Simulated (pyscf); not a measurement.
Four-centre exchange: HO–PH–OH + gallane (GaH₃) → HO–PH–O–GaH₂ + hydrogen (H₂)

Gas phase, singlet surface, charge 0. Bonds broken: O1–H4, Ga7–H8. Bonds formed: O1–Ga7, H4–H8. Structures and frequencies: ωB97X-D3(BJ)/def2-SVP in PySCF.

Transition state (Å):

```xyz
10

O     -1.2179    -0.8903    -0.2162
P     -2.4833    -0.0732     0.4814
O     -1.6522     1.1820     1.2027
H     -0.8633    -1.0044    -1.4133
H     -2.5434    -0.8523     1.6748
H     -1.7817     2.0003     0.7066
Ga     0.5260    -0.0097    -0.6392
H     -0.1005    -0.8825    -2.0943
H      0.3483     1.5006    -0.9783
H      1.7083    -0.7666     0.0231
```

One imaginary mode, 1341i cm⁻¹; descent along it reached the two sides named, in the forms told below.

| bond | change | reactant side (Å) | saddle | product side |
|---|---|---|---|---|
| O1–H4 | breaks | 0.967 | 1.254 | 2.537 |
| Ga7–H8 | breaks | 1.580 | 1.809 | 2.8 |
| O1–Ga7 | forms | 2.161 | 1.999 | 1.897 |
| H4–H8 | forms | 3.0 | 1.030 | 0.762 |

Electronic energies relative to the separated reactants (kcal/mol):

```tsv
level	barrier	reaction energy	reverse barrier
ωB97X-D3(BJ)/def2-TZVP	6.0	-23.1	29.1
PBE/def2-TZVP	4.8	-17.6	22.3
r²SCAN/def2-TZVP	3.3	-21.3	24.7
B3LYP-D3(BJ)/def2-TZVP	6.7	-19.4	26.0
PBE0-D3(BJ)/def2-TZVP	5.5	-18.5	23.9
M06-2X/def2-TZVP	3.8	-25.7	29.6
ωB97M-D3(BJ)/def2-TZVP	8.6	-18.6	27.3
HF/def2-TZVP	22.8	-14.8	37.6
```

With ωB97M-D3(BJ)/def2-TZVP energies and thermal terms (ideal gas, 1 atm, RRHO with modes under 100 cm⁻¹ raised to 100, one conformer, R ln 2 for chiral ones without a mode under 150 cm⁻¹), in kcal/mol:

```json
[
 {"T (K)": "298", "ΔH‡": "7.2", "ΔG‡": "17.8", "ΔH": "-21.0", "ΔG": "-18.1"},
 {"T (K)": "600", "ΔH‡": "7.4", "ΔG‡": "28.5", "ΔH": "-19.8", "ΔG": "-15.7"},
 {"T (K)": "900", "ΔH‡": "8.0", "ΔG‡": "38.9", "ΔH": "-18.9", "ΔG": "-13.8"},
 {"T (K)": "1200", "ΔH‡": "8.8", "ΔG‡": "49.0", "ΔH": "-18.3", "ΔG": "-12.2"}
]
```

On the reactant side the descent ends in an adduct with a Ga–O contact (not fully relaxed), 15.0 kcal/mol under the separated species and 21.0 kcal/mol under the saddle at ωB97X-D3(BJ)/def2-TZVP. On the product side the descent ends in an adduct with a Ga–P, Ga–O contact, 1.6 kcal/mol under the separated species and 30.7 kcal/mol under the saddle at ωB97X-D3(BJ)/def2-TZVP. What is counted as formed (Ga–O) is already present as a longer contact in the reactant adduct; forming that adduct is a step of its own. At the saddle there is also a short Ga–H contact that neither side keeps. HO–PH–O–GaH₂ is closed into a four-membered Ga–O–P–O ring by a dative Ga–O contact from the OH oxygen; the short Ga–P distance is the one across this ring, not a dative bond. This is the saddle that the search found; another between the same sides may lie lower. Elements up to Kr have no core potential and no relativistic terms here.
